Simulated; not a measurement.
Ideal-gas functions of HNaS, SMILES `[Na][SH]` at 600 K and 1 bar, from a frequency run at PBE0-D4/def2-TZVP.

Molar mass 56.07 g/mol, point group Cs (symmetry number 1), electronic degeneracy 1, moments of inertia 1.756, 83.296, 85.052 u Å². Harmonic wavenumbers (cm⁻¹, unscaled): 332, 389, 2695.

Use S(trans) = R[1.5 ln M + 2.5 ln T − 1.1517]; rotational temperatures θ = 24.2544 K / I; S(rot) = R[ln(√π/σ · √(T³/θAθBθC)) + 1.5]; for each mode x = 1.438777 ν̃/T, S = R[x/(eˣ − 1) − ln(1 − e⁻ˣ)] and H = RT x/(eˣ − 1); 1 cm⁻¹ = 0.0119627 kJ/mol; R = 8.31446 J/(mol·K).

Problem. By hand: the entropy, in J/(mol·K).

Solution. Translation 173.6. Rotation: θ = 13.8123, 0.2912, 0.2852 K, giving 96.4. Vibration, mode by mode: 10.43, 9.19, 0.10, in all 19.7. Electronic 0.0. Sum 289.7 J/(mol·K).

Problem. By hand: H − E and G − E in kJ/mol, counted from the electronic energy.

Solution. Zero-point energy ½ × 3416 × 0.0119627 = 20.4; thermal vibration 6.3; translation, rotation and pV give 4 RT = 20.0. H − E = 46.7 kJ/mol, and G − E = 46.7 − 600 × 289.7/1000 = -127.1 kJ/mol.

Vibration gives 7 % of the entropy.

Wall times of runs on this molecule (3 atoms): PBE0-D4/def2-TZVP relaxation, 3.2 s; PBE0-D4/def2-TZVP vibrational analysis, 5.5 s. They ran on 2 threads (processor not recorded). The program was a development build.
